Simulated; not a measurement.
Program: an electronic-structure code.

Input:

```yaml
crystal:
  periodic: [false, false, false]
  atoms:
    - { symbol: C, position_ang: [-1.18162, -0.910144, -0.947899] }
    - { symbol: Si, position_ang: [-0.27367, 0.354751, -0.256237] }
    - { symbol: "N", position_ang: [1.251262, -0.009725, 0.614461] }
    - { symbol: H, position_ang: [-2.06032, -0.574508, -1.541351] }
    - { symbol: H, position_ang: [-0.316459, 1.882339, -0.0753] }
    - { symbol: H, position_ang: [1.219638, 0.281902, 1.591132] }
    - { symbol: H, position_ang: [1.361179, -1.024625, 0.615204] }
total_charge: -1
basis:
  gaussian: { orbitals: def2-SVP }
hamiltonian:
  xc: pbe0
  dispersion: d4
neb:
  order_check: false
  images: 5
  f_tol: 0.05
  max_iterations: 8
  initial_path: idpp
  spring: 0.5
  final_atoms:
    - { symbol: C, position: [-1.3380789, -0.88810759, -0.73749297] }
    - { symbol: Si, position: [-0.29056152, 0.35716444, -0.23370642] }
    - { symbol: "N", position: [0.95269712, 0.03000756, 1.01578327] }
    - { symbol: H, position: [-2.13079046, -0.56711602, -1.44841691] }
    - { symbol: H, position: [0.01610869, 1.83806099, -0.51998412] }
    - { symbol: H, position: [0.89042966, -0.96193671, 1.24865147] }
    - { symbol: H, position: [1.9002054, 0.19191733, 0.67517567] }
```

Launched with:

```bash
$ dft run input.yaml --threads 1 --pin off --max-ram 2048MiB --backend cpu --events-out ev --progress --plain --runs-dir out
```

Question: Does this input run?

Answer: The input was rejected before any iteration.

```
Error: 7 input errors — fix all and re-run
  1. invalid value for `neb.final_atoms`: atom 0 takes position alone, and under basis.gaussian position_ang alone
  2. invalid value for `neb.final_atoms`: atom 1 takes position alone, and under basis.gaussian position_ang alone
  3. invalid value for `neb.final_atoms`: atom 2 takes position alone, and under basis.gaussian position_ang alone
  4. invalid value for `neb.final_atoms`: atom 3 takes position alone, and under basis.gaussian position_ang alone
  5. invalid value for `neb.final_atoms`: atom 4 takes position alone, and under basis.gaussian position_ang alone
  6. invalid value for `neb.final_atoms`: atom 5 takes position alone, and under basis.gaussian position_ang alone
  7. invalid value for `neb.final_atoms`: atom 6 takes position alone, and under basis.gaussian position_ang alone
```

The PBE0-D4/def2-SVP path search behind this (7 atoms in its input) lasted 0.02 s of wall time on one thread of Arm Neoverse V2. The host was shared, so the time is rough. The program was a development build.
